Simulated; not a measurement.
`C=C/C=C/C` → `C=CC=C` + `[CH2]` (triplet) at 298.15 K and 1 bar (formal loss of a carbene).

Isolated molecules relaxed with PBE0-D4/def2-TZVP; ΔE leaves out vibrations. CBS: MP2 limit from def2 TZ/QZ plus the TZ coupled-cluster correction, frozen cores. This one scheme is used for every species. Triplets are unrestricted, without spin–orbit coupling. Each species was taken in one conformer, which may not be the lowest.

```json
{"species": "`C=C/C=C/C`", "CCSD(T)/CBS energy (Eh)": "-195.04287", "H − E (kJ/mol)": "316.2", "S (J/(mol·K))": "315.8"}
{"species": "`C=CC=C`", "CCSD(T)/CBS energy (Eh)": "-155.77789", "H − E (kJ/mol)": "238.6", "S (J/(mol·K))": "276.6"}
{"species": "`[CH2]` (triplet)", "CCSD(T)/CBS energy (Eh)": "-39.09499", "H − E (kJ/mol)": "55.4", "S (J/(mol·K))": "195.3"}
```

H − E and S are ideal-gas, rigid-rotor, harmonic terms from PBE0-D4/def2-TZVP, for one conformer and one mirror image of each species, with the whole ground term of open shells counted as degenerate. 1 Eh = 2625.50 kJ/mol, R = 8.31446 J/(mol·K).

Task: By hand: ΔE, ΔH, ΔS and ΔG.

Result: ΔE = (-155.77789) + (-39.09499) − (-195.04287) = 0.16999 Eh = 446.3 kJ/mol. Δ(H − E) = 238.6 + 55.4 − 316.2 = -22.2, so ΔH = 424.1 kJ/mol. ΔS = 276.6 + 195.3 − 315.8 = 156.1 J/(mol·K). ΔG = 424.1 − 298.15 × (156.1)/1000 = 377.6 kJ/mol.

Task: By hand: the equilibrium constant, and the temperature at which ΔG would vanish if ΔH and ΔS stayed fixed.

Result: log₁₀ K = −ΔG/(RT ln 10) = -66.2. ΔG = 0 at ΔH/ΔS = 2717 K, far beyond where these terms or the molecules hold.

The number of gas molecules changes by +1, which sets the sign of ΔS. A doubt of 5 kJ/mol in ΔE shifts log₁₀ K by 0.9 here. Other conformers and mirror images would add mixing entropy, several J/(mol·K) or more a flexible species. A triplet takes part, so the spin changes. These are equilibria of isolated gas molecules and say nothing of rates. Largest T1 diagnostic: 0.011 (customary marks: 0.02 for closed shells, 0.045 for open ones).

Wall-clock times of runs on species here (3 to 13 atoms): PBE0-D4/def2-TZVP relaxation (3 runs), 2.4 to 23 s each; PBE0-D4/def2-TZVP vibrational analysis (3 runs), 1.9 s to 2.5 min each. They ran on 2 to 4 threads of AMD EPYC 7R13 or Arm Neoverse V1 (where recorded). Some hosts were shared with other jobs. The program was a development build.
